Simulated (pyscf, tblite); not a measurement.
Routes from F–GeH•–F + H₂

Candidate steps break at most two bonds and form at most two. Each was searched with GFN2-xTB (tblite) first. Structures and frequencies: ωB97X-D3(BJ)/def2-SVP in PySCF. Energies: ωB97M-D3(BJ)/def2-TZVP, eV, from the separated reactants, doublet surface; ΔG‡ with ideal gas, 1 atm, RRHO with modes under 100 cm⁻¹ raised to 100, one conformer, R ln 2 for chiral ones without a mode under 150 cm⁻¹.

```csv
products,type,ΔE‡,ΔE,ΔG‡ 298 K,ΔG‡ 900 K,ν‡ (cm⁻¹)
F–GeH₂–F + H•,hydrogen abstraction,1.04,+0.87,1.28,1.96,902i
F–Ge:–F [singlet] + H₂ + H•,concerted fragmentation,1.54,+1.27,1.58,2.01,1186i
HF + F–GeH₂•,concerted two-bond exchange,1.74,+0.59,2.08,2.82,1116i
```

Row 3: On the product side the descent ends in a complex, 0.28 eV under the separated species and 1.43 eV under the saddle at ωB97X-D3(BJ)/def2-TZVP. 

Candidates for which no direct saddle was found, with how the search ended (this doesn't prove that none exists):
- HF + F–GeH: + H: search ended on a saddle between other species

Plain bond fissions and candidates not yet searched are not listed, and one of them may be faster. Each barrier is that of the saddle found; lower ones may exist. Elements up to Kr have no core potential and no relativistic terms here.
